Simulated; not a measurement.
# AlCl (aluminium monochloride): HF/STO-3G

Aim: the vertical singlet–triplet gap of AlCl (aluminium monochloride) at HF/STO-3G, from 2 runs. 

The results are computed with an electronic-structure code.

## Step 1: The molecule

AlCl: 2 atoms, total charge 0, spin state singlet. SMILES: `[Al][Cl]`. Geometry: the measured bond length.

Bond lengths: Al1–Cl2 2.130 Å.

## Step 2: The energy at HF/STO-3G

File input.yaml:

```yaml
crystal:
  periodic: [false, false, false]
  atoms:
    - {symbol: Al, position_ang: [0.000000, 0.000000, 0.000000]}
    - {symbol: Cl, position_ang: [0.000000, 0.000000, 2.130113]}
basis:
  gaussian:
    orbitals: STO-3G
hamiltonian:
  xc: hf
accuracy: high
output: {orbitals: {seedname: orbitals}}
```

On the command line:

```
$ dft run input.yaml --threads 1 --pin off --max-ram 3480MiB --events-out events.jsonl --progress --plain --runs-dir runs
```

Output:

```text
Warning: RAYON_NUM_THREADS=1 ignored (pool sized by the plan → 1); use --threads N
Functional definition: HF
  name "HF"
  exchange = exact_x
  correlation = 0
296 factors; integrals over basis functions are off by at most 4.0e-9 eV
mean field evaluation 1: about -18874.5063 eV, gradient 1.1e1 eV
mean field evaluation 2: about -18874.5273 eV, gradient 1.1e1 eV
mean field evaluation 4: about -18875.3592 eV, gradient 2.5e-1 eV
mean field evaluation 8: about -18875.3579 eV, gradient 9.7e-6 eV
mean field -18875.35788501 eV, -693.6566080969 hartree, gradient 2.2e-8 eV, S^2 0.000000; 0 other end points of the search recorded, 0 dependent functions left out
reference -18875.35788501 eV, -693.6566080969 hartree; 15, 15 occupied and 3, 3 virtual orbitals, 296 factors
Total energy: -18875.35788501 eV, -693.6566080969 hartree
```

Wall time 0.2 s (1 thread of AMD EPYC 7R13 (Zen 3), shared host).

## Step 3: The triplet

File run.yaml:

```yaml
crystal:
  periodic: [false, false, false]
  atoms:
    - {symbol: Al, position_ang: [0.000000, 0.000000, 0.000000]}
    - {symbol: Cl, position_ang: [0.000000, 0.000000, 2.130113]}
basis:
  gaussian:
    orbitals: STO-3G
total_charge: 0
magnetization:
  spin_polarized: true
  initial_magnetization: 2
hamiltonian:
  xc: hf
accuracy: high
output:
  orbitals: {seedname: orbitals}
```

On the command line:

```
$ dft run run.yaml --threads 1 --pin off --max-ram 3480MiB --events-out events.jsonl --progress --plain --runs-dir runs
```

Output:

```text
Warning: RAYON_NUM_THREADS=1 ignored (pool sized by the plan → 1); use --threads N
[... 4 set-up lines as earlier in the session ...]
296 factors; integrals over basis functions are off by at most 4.0e-9 eV
mean field evaluation 1: about -18870.7494 eV, gradient 6.4e0 eV
mean field evaluation 2: about -18870.7730 eV, gradient 6.3e0 eV
mean field evaluation 4: about -18871.4469 eV, gradient 8.2e-1 eV
mean field evaluation 8: about -18871.4677 eV, gradient 1.3e-2 eV
mean field evaluation 16: about -18871.4677 eV, gradient 5.4e-8 eV
mean field -18871.46771969 eV, -693.5136471583 hartree, gradient 5.4e-8 eV, S^2 2.000791; 0 other end points of the search recorded, 0 dependent functions left out
reference -18871.46771969 eV, -693.5136471583 hartree; 16, 14 occupied and 2, 4 virtual orbitals, 296 factors
Total energy: -18871.46771969 eV, -693.5136471583 hartree
```

Wall time 0.73 s (1 thread of AMD EPYC 7R13 (Zen 3), shared host).

## Step 4: Results

Level: HF/STO-3G.

| quantity | value |
| --- | --- |
| singlet: total energy | -693.65661 Eh |
| singlet: HOMO energy | -5.93 eV |
| singlet: LUMO energy | 8.67 eV |
| singlet: HOMO–LUMO gap | 14.61 eV |
| triplet: total energy | -693.51365 Eh |
| triplet: HOMO energy (highest over α and β) | -2.28 eV |
| triplet: LUMO energy (lowest over α and β) | 4.80 eV |
| triplet: ⟨S²⟩ | 2.001 |
| vertical energy of the triplet above the singlet | 3.890 eV |

**Reading.** At this shape the triplet lies 3.89 eV (375 kJ/mol) above the singlet.
